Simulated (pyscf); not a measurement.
Elementary routes open to H₃C–BH–NH₂ (SMILES CBN) + H₂ (SMILES [H][H]) in the gas phase (singlet surface):
A. H₂B–CH₃ (SMILES BC) + NH₃ (SMILES N) (B–N, H–H broken; B–H, H–N formed)
B. H₂B–NH₂ (SMILES BN) + CH₄ (SMILES C) (B–C, H–H broken; B–H, C–H formed)

Optimised with ωB97X-D3(BJ)/def2-SVP in PySCF.

**Question.** Rank the routes by free-energy barrier at 600 K, lowest first, for ωB97M-D3(BJ)/def2-TZVP energies (ideal gas, 1 atm, RRHO with modes under 100 cm⁻¹ raised to 100, one conformer, R ln 2 for chiral ones without a mode under 150 cm⁻¹).

**Answer.** A (59.5 kcal/mol), B (65.8 kcal/mol)

Route A is the fastest of these, ahead of the next by 6.2 kcal/mol. The most stable products are those of B (ΔG = -3.5 kcal/mol), whose barrier is 6.2 kcal/mol higher: the kinetic and the thermodynamic product differ. At 1200 K A is still the fastest. A: On the product side the descent ends in an adduct with a B–N contact, 26.7 kcal/mol under the separated species and 37.5 kcal/mol under the saddle at ωB97X-D3(BJ)/def2-TZVP. Only these routes are compared; each barrier is that of the saddle found, and lower ones may exist.
